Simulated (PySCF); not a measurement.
Order these species by their calculated properties.

Each SMILES stands for a single optimised conformer of the isolated species, non-relativistic unless stated. Electronic properties by PySCF.

Dipoles, sizes and rotational constants follow the conformer. The torsions of the flexible species, by atom-mapped SMILES:
- `[CH3:1][CH2:2][N:3]([CH2:4][CH3:5])[CH2:6][CH3:7]`: C1–C2–N3–C4 62°, C2–N3–C4–C5 151°, C2–N3–C6–C7 -109°
- `[CH3:1][C@H:2](/[CH:3]=[CH:4]/[SiH3:5])[CH2:6][C:7]([CH3:8])([F:9])[F:10]`: C1–C2–C3–C4 117°, C1–C2–C6–C7 -70°, C2–C6–C7–C8 -167°
- `[CH:1]#[C:2][CH2:3][CH2:4][Si@:5]1([F:6])[CH2:7][SiH2:8][SiH2:9]1`: C2–C3–C4–Si5 -61°, C3–C4–Si5–F6 -61°
- `[O:1]=[S:2](=[O:3])([Cl:4])[CH2:5][C:6]([F:7])([F:8])[F:9]`: O1–S2–C5–C6 -68°, S2–C5–C6–F7 180°
- `[CH3:1][CH2:2][CH:3]([CH3:4])[CH3:5]`: C1–C2–C3–C4 67°
- `[O:1]=[S:2](=[O:3])([Cl:4])[C:5]([F:6])([F:7])[CH2:8][F:9]`: O1–S2–C5–F6 178°, S2–C5–C8–F9 -20°

The conformers of `C#C[C@@H]1C[SiH2][SiH2][C@@H](F)[SiH2]1` and `COCP1CCSCC1` aren't listed.

(1) Rank by HOMO energy, lowest first (PBE0/pcSseg-1 at GFN2-xTB geometries).
A. `S1CCP(CC1)COC`
B. `C[C@H](/C=C/[SiH3])CC(C)(F)F`
C. `C[C@H]1C[C@H]([SiH3])C1`
D. `C#C[C@@H]1C[SiH2][SiH2][C@@H](F)[SiH2]1`
E. `CCN(CC)CC`
F. `Fc1pccc2ccccc12`

(2) By how much do the two ends of that ranking differ?

(3) Rank by HOMO–LUMO gap, lowest first (PBE0/pcSseg-1 at GFN2-xTB geometries).
A. `C[C@H]1C[C@H]([SiH3])C1`
B. `C#C[C@@H]1C[SiH2][SiH2][C@@H](F)[SiH2]1`
C. `FC1=PC=CC2=CC=CC=C21`
D. `C#CCC[Si@]1(F)C[SiH2][SiH2]1`
E. `COCP1CCSCC1`

(4) Rank by smallest rotational constant, lowest first (GFN2-xTB).
A. `C[C@H](/C=C/[SiH3])CC(C)(F)F`
B. `C#CCC[Si@]1(F)C[SiH2][SiH2]1`
C. `N(CC)(CC)CC`
D. `C1=CC=C1`
E. `C1=CC1=C`
F. `O=S(=O)(Cl)CC(F)(F)F`
G. `C[C@H]1C[C@H]([SiH3])C1`

(5) Give the two extremes of that set in cm⁻¹.

(6) Rank by electronic spatial extent ⟨r²⟩ about the centre of nuclear charge, lowest first (B3LYP/def2-SVPD at GFN2-xTB geometries).
A. `O=S(=O)(Cl)C(F)(F)CF`
B. `O=S(Cl)(CC(F)(F)F)=O`
C. `CCC(C)C`
D. `C=C1C=C1`

## Answers

(1) C (-7.91 eV), B (-7.65 eV), D (-7.49 eV), F (-6.60 eV), A (-6.38 eV), E (-5.72 eV).

(2) By 2.19 eV, between `CCN(CC)CC` and `C[C@H]1C[C@H]([SiH3])C1`.

(3) C (4.58 eV), D (6.40 eV), E (7.09 eV), B (7.21 eV), A (8.80 eV).

(4) A (0.384 GHz), B (0.550 GHz), F (0.723 GHz), C (1.366 GHz), G (1.430 GHz), E (5.798 GHz), D (7.472 GHz).

(5) `C[C@H](/C=C/[SiH3])CC(C)(F)F`: 0.0128 cm⁻¹; `C1=CC=C1`: 0.2493 cm⁻¹.

(6) D (245 bohr²), C (559 bohr²), A (1288 bohr²), B (1529 bohr²).

Timing: 12 timed runs behind this (inputs of 8 to 24 atoms) took 5 s to 2.3 min of wall time each (median 64 s), on one thread of various Arm Neoverse and Intel Xeon processors (where recorded). For example: TDDFT B3LYP/def2-SVPD (4 runs, 8 to 17 atoms), 5 s to 2.2 min each; PBE0/pcSseg-1 NMR shielding (7 runs, 17 to 24 atoms), 22 s to 2.3 min each. The times give a sense of scale, and aren't a controlled comparison. Some hosts were shared with other jobs, which can slow a run.
